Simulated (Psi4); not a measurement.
# wB97X-V/def2-SVP run of C2H2N2S (1,3,4-Thiadiazole)

Aim: the vertical ionisation energy of C2H2N2S (1,3,4-Thiadiazole) at wB97X-V/def2-SVP, from 2 runs. 

The calculation is run with Psi4 1.11.

1 further run of the same task is left out (set aside as unsound or not needed).

### Step 1. Starting point

C2H2N2S has 7 atoms, charge 0, and is taken as a singlet. SMILES: `c1nncs1`. The shape is that of a PBE0-D4/def2-TZVP optimisation.

Bond lengths: C1–N2 1.295 Å, N2–N3 1.351 Å, N3–C4 1.295 Å, C1–S5 1.712 Å, C4–S5 1.712 Å, C1–H6 1.081 Å, C4–H7 1.081 Å. Angles: C1–N2–N3 112.6°, N2–C1–S5 114.2°, N2–N3–C4 112.6°, N3–C4–S5 114.2°, C1–S5–C4 86.4°, N2–C1–H6 123.1°, S5–C1–H6 122.6°, N3–C4–H7 123.1°, S5–C4–H7 122.6°.

### Step 2. The energy at wB97X-V/def2-SVP

The input, c2h2n2s.xyz:

```xyz
7
C2H2N2S
C     -0.441870     0.687030     0.847880
N     -1.253510    -0.118070     0.239750
N     -0.637390    -0.855000    -0.710930
C      0.627200    -0.591640    -0.801710
S      1.175790     0.605040     0.293010
H     -0.754010     1.354990     1.638180
H      1.283780    -1.082350    -1.506180
```

The input, c2h2n2s_ase.py:

```python
import numpy as np
from ase.calculators.psi4 import Psi4
from ase.io import read

atoms = read('c2h2n2s.xyz')
calc = Psi4(atoms=atoms, method='wb97x-v', basis='def2-SVP', memory='2200MB', num_threads=1, charge=0, multiplicity=1, label='psi4-calc', reference='rks')
calc.psi4.set_options({'puream': True, 'e_convergence': 1e-09, 'd_convergence': 1e-08, 'scf_type': 'pk', 'dft_radial_points': 99, 'dft_spherical_points': 590})
atoms.calc = calc

print(f'energy: {atoms.get_potential_energy():.6f} eV')
```

The run is started by

```sh
$ python c2h2n2s_ase.py
```

psi4-calc.dat:

```text
[...]
  Running in c1 symmetry.
[...]
  Nuclear repulsion =  208.478373458827093
[...]
  Multiplicity = 1
[...]
  Nalpha       = 22
  Nbeta        = 22
[...]
    Number of basis functions: 84
[...]
   @RKS iter   1:  -584.56692446984869   -6.49142e-02   5.37470e-03 ADIIS/DIIS
[...]
   @RKS iter  12:  -584.68393139707098   -1.20508e-11   7.24061e-09 DIIS
[...]
    Orbital Energies [Eh]
    ---------------------
    Doubly Occupied:
       1A    -88.903341     2A    -14.455859     3A    -14.455810
       4A    -10.360013     5A    -10.359961     6A     -8.105663
       7A     -6.066006     8A     -6.062108     9A     -6.059494
      10A     -1.181044    11A     -0.961424    12A     -0.959780
      13A     -0.754337    14A     -0.718621    15A     -0.642871
      16A     -0.572815    17A     -0.545829    18A     -0.543245
      19A     -0.421022    20A     -0.408745    21A     -0.397388
      22A     -0.371014
[...]
  @RKS Final Energy:  -584.68393139707098
   => Energetics <=
    Nuclear Repulsion Energy =            208.4783734588270931
    One-Electron Energy =               -1214.6727159554059199
    Two-Electron Energy =                 458.4284269389506221
    DFT Exchange-Correlation Energy =     -37.0922276989083883
    Empirical Dispersion Energy =           0.0000000000000000
    VV10 Nonlocal Energy =                  0.1742118594656990
    Total Energy =                       -584.6839313970708645
[...]
 Multipole Moments:
 ------------------------------------------------------------------------------------
     Multipole            Electronic (a.u.)      Nuclear  (a.u.)        Total (a.u.)
 ------------------------------------------------------------------------------------
 L = 1.  Multiply by 2.5417464519 to convert [e a0] to [Debye]
 Dipole X            :          0.9229978            0.2273919            1.1503897
 Dipole Y            :          0.4749478            0.1170480            0.5919958
 Dipole Z            :          0.2300248            0.0566405            0.2866654
 Magnitude           :                                                    1.3251537
[...]
```

The script printed:

```text
energy: -15910.060159 eV
```

Wall time 92 s (1 thread of Intel Xeon Platinum 8375C at 2.90GHz (Ice Lake), shared host); peak memory 1.2 GiB.

### Step 3. The doublet cation

The input, calc.in:

```
memory 2200 MB

molecule geom {
  1 2
  C     -0.441870     0.687030     0.847880
  N     -1.253510    -0.118070     0.239750
  N     -0.637390    -0.855000    -0.710930
  C      0.627200    -0.591640    -0.801710
  S      1.175790     0.605040     0.293010
  H     -0.754010     1.354990     1.638180
  H      1.283780    -1.082350    -1.506180
  units angstrom
  symmetry c1
  no_reorient
  no_com
}

set {
  reference uks
  puream true
  e_convergence 1e-09
  d_convergence 1e-08
  scf_type pk
  dft_radial_points 99
  dft_spherical_points 590
  maxiter 100
}

energy('wb97x-v/def2-SVP')
```

The run is started by

```sh
$ psi4 calc.in calc.out -n 1
```

calc.out:

```text
[...]
  Running in c1 symmetry.
[...]
  Nuclear repulsion =  208.478373458827093
[...]
  Multiplicity = 2
[...]
  Nalpha       = 22
  Nbeta        = 21
[...]
    Number of basis functions: 84
[...]
   @UKS iter   1:  -584.27759566653538    2.24415e-01   2.66817e-03 DIIS/ADIIS
[...]
   @UKS iter  15:  -584.31408855488496   -1.20508e-11   6.95468e-09 DIIS
[...]
   @S^2 Observed:                7.581601566E-01
[...]
    Orbital Energies [Eh]
    ---------------------
    Alpha Occupied:
       1A    -89.155117     2A    -14.777937     3A    -14.777887
       4A    -10.628050     5A    -10.627999     6A     -8.355900
       7A     -6.317689     8A     -6.311480     9A     -6.309288
      10A     -1.469266    11A     -1.243068    12A     -1.219883
      13A     -1.031304    14A     -0.969348    15A     -0.911554
      16A     -0.845874    17A     -0.801717    18A     -0.791725
      19A     -0.708460    20A     -0.704955    21A     -0.665168
      22A     -0.659138
    Alpha Virtual:
      23A     -0.203899    24A     -0.169027    25A     -0.128500
[...]
  @UKS Final Energy:  -584.31408855488496
   => Energetics <=
    Nuclear Repulsion Energy =            208.4783734588270931
    One-Electron Energy =               -1203.0196053366043998
    Two-Electron Energy =                 446.9373315952781240
    DFT Exchange-Correlation Energy =     -36.8818273487437480
    Empirical Dispersion Energy =           0.0000000000000000
    VV10 Nonlocal Energy =                  0.1716390763579913
    Total Energy =                       -584.3140885548849610
[...]
 Multipole Moments:
 ------------------------------------------------------------------------------------
     Multipole            Electronic (a.u.)      Nuclear  (a.u.)        Total (a.u.)
 ------------------------------------------------------------------------------------
 L = 1.  Multiply by 2.5417464519 to convert [e a0] to [Debye]
 Dipole X            :        -12.9435298           13.6402132            0.6966834
 Dipole Y            :         -6.6601688            7.0186885            0.3585197
 Dipole Z            :         -3.2258544            3.3994661            0.1736118
 Magnitude           :                                                    0.8025243
[...]
```

It took 2 min on 1 thread of Intel Xeon Platinum 8375C at 2.90GHz (Ice Lake), shared host; peak memory 1.2 GiB.

### Step 4. Results

Level: wB97X-V/def2-SVP.

| quantity | value |
| --- | --- |
| singlet C2H2N2S: total energy | -584.68393 Eh |
| singlet C2H2N2S: dipole moment | 3.37 D |
| singlet C2H2N2S: HOMO energy | -10.10 eV |
| singlet C2H2N2S: LUMO energy | 1.07 eV |
| singlet C2H2N2S: HOMO–LUMO gap | 11.17 eV |
| doublet cation: total energy | -584.31409 Eh |
| doublet cation: HOMO energy (highest over α and β) | -17.78 eV |
| doublet cation: LUMO energy (lowest over α and β) | -10.02 eV |
| doublet cation: ⟨S²⟩ | 0.758 |
| vertical ionisation energy (to the doublet cation) | 10.064 eV |

**Reading.** Removing an electron at fixed nuclei costs 10.06 eV (232 kcal/mol). −ε(HOMO) before ionisation, 10.10 eV, is 0.03 eV above this ionisation energy.
